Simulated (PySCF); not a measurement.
# CCSD(T)/STO-3G run of [SiH5]− (SMILES [H][Si-]([H])([H])([H])[H])

Aim: the vertical ionisation energy of [SiH5]− at CCSD(T)/STO-3G, from 2 runs. The job is set up through a Python script.

The calculation is run with PySCF 2.14.0.

9 further runs of the same task are left out: 9 set aside as unsound or not needed.

### Step 1. The molecule

The species is [SiH5]− (6 atoms), meant as a singlet with charge -1. As SMILES, `[H][Si-]([H])([H])([H])[H]`. Geometry: relaxed at GFN2-xTB.

Bond lengths: Si1–H2 1.639 Å, Si1–H3 1.644 Å, Si1–H4 1.491 Å, Si1–H5 1.491 Å, Si1–H6 1.491 Å. Angles: H2–Si1–H3 179.9°, H2–Si1–H4 90.0°, H2–Si1–H5 90.0°, H2–Si1–H6 90.1°, H3–Si1–H4 89.9°, H3–Si1–H5 90.0°, H3–Si1–H6 90.0°, H4–Si1–H5 120.1°, H4–Si1–H6 120.0°, H5–Si1–H6 120.0°.

### Step 2. The energy at CCSD(T)/STO-3G

Contents of run.py:

```python
from pyscf import gto, scf, cc

mol = gto.M(
    atom='''
Si      -0.000240       0.000230       0.001470
H       -0.019890      -0.007790       1.639910
H        0.021790       0.007860      -1.642440
H        1.490630       0.011850       0.019200
H       -0.757550       1.285100      -0.002620
H       -0.734730      -1.297250      -0.015520
''',
    max_memory=1860,
    charge=-1,
    basis='sto-3g',
    verbose=4,
)

mf = scf.RHF(mol)
mf.conv_tol = 1e-10
mf.kernel()
if not mf.converged:
    mf = mf.newton().run(mf.mo_coeff, mf.mo_occ)

mycc = cc.CCSD(mf, frozen=5)
mycc.kernel()
e_t = mycc.ccsd_t()
etot = mycc.e_tot + e_t
print(f'total energy: {etot:.8f} hartree')
```

The run is started by

```console
$ OMP_NUM_THREADS=1 python run.py
```

What it wrote:

```text
PySCF version 2.14.0

[... 54 lines left out ...]
converged SCF energy = -288.202566137322
[... 12 lines left out ...]
Init t2, MP2 energy = -288.254436594792  E_corr(MP2) -0.0518704574696052
[... 10 lines left out ...]
CCSD converged
[... 2 lines left out ...]
total energy: -288.27855580 hartree
```

Run time: 0.5 s. Hardware: 1 thread of Arm Neoverse V2, shared host; peak memory 0.1 GiB.

### Step 3. Doublet neutral SiH5

Contents of input.py:

```python
from pyscf import gto, scf, cc

molecule = gto.M(
    atom='''
Si    -0.000240     0.000230     0.001470
H     -0.019890    -0.007790     1.639910
H      0.021790     0.007860    -1.642440
H      1.490630     0.011850     0.019200
H     -0.757550     1.285100    -0.002620
H     -0.734730    -1.297250    -0.015520
''',
    verbose=3,
    spin=1,
    basis='sto-3g',
    max_memory=1860,
)

mf = scf.UHF(molecule)
mf.conv_tol = 1e-10
mf.kernel()
if not mf.converged:
    mf = mf.newton().run(mf.mo_coeff, mf.mo_occ)

mycc = cc.CCSD(mf, frozen=5)
mycc.kernel()
e_t = mycc.ccsd_t()
etot = mycc.e_tot + e_t
print(f'total energy: {etot:.8f} hartree')
```

The run is started by

```console
$ OMP_NUM_THREADS=1 python input.py
```

What it wrote:

```text
converged SCF energy = -288.316468572778  <S^2> = 0.83539428  2S+1 = 2.0836451
E(UCCSD) = -288.3999263639163  E_corr = -0.08345779113858359
UCCSD(T) correction = -0.000884081677394137
total energy: -288.40081045 hartree
```

Run time: 0.52 s. Hardware: 1 thread of Arm Neoverse V2, shared host; peak memory 0.1 GiB.

### Step 4. Summary of results

Level: CCSD(T)/STO-3G, 5 core orbitals frozen.

```
                                                                        quantity          value
                                                   singlet [SiH5]−: total energy  -288.27856 Eh
                            singlet [SiH5]−: HOMO energy (Hartree–Fock orbitals)        2.38 eV
                            singlet [SiH5]−: LUMO energy (Hartree–Fock orbitals)       21.53 eV
          singlet [SiH5]−: HOMO–LUMO gap (to an unbound level, set by the basis)       19.15 eV
                    singlet [SiH5]−: correlation energy (5 core orbitals frozen)      -76.0 mEh
                                                 singlet [SiH5]−: (T) correction      -0.69 mEh
                                                  singlet [SiH5]−: T1 diagnostic          0.007
                                              doublet neutral SiH5: total energy  -288.40081 Eh
                      doublet neutral SiH5: dipole moment (Hartree–Fock density)         0.03 D
doublet neutral SiH5: HOMO energy (Hartree–Fock orbitals) (highest over α and β)       -8.75 eV
 doublet neutral SiH5: LUMO energy (Hartree–Fock orbitals) (lowest over α and β)        3.76 eV
               doublet neutral SiH5: correlation energy (5 core orbitals frozen)      -84.3 mEh
                                            doublet neutral SiH5: (T) correction      -0.88 mEh
                         doublet neutral SiH5: ⟨S²⟩ of the reference determinant          0.835
                                             doublet neutral SiH5: T1 diagnostic          0.016
                             vertical detachment energy (to the doublet neutral)      -3.327 eV
```

**Reading.** The species is unbound against losing an electron at this level, by 3.33 eV (−321 kJ/mol); missing correlation or diffuse functions can give that sign where the real anion is bound. In a minimal basis such a difference can be off by several eV, whatever the method. The triples (singlet [SiH5]−) make up 0.9 % of the correlation energy. The HOMO (singlet [SiH5]−) lies at positive energy, 2.38 eV: the electron is unbound at this level or held by a compact basis; values depend on the basis. Mulliken charges (doublet neutral SiH5) of the mean-field density run from -0.12 on H6 to +0.54 on Si1. The triples (doublet neutral SiH5) make up 1.0 % of the correlation energy.
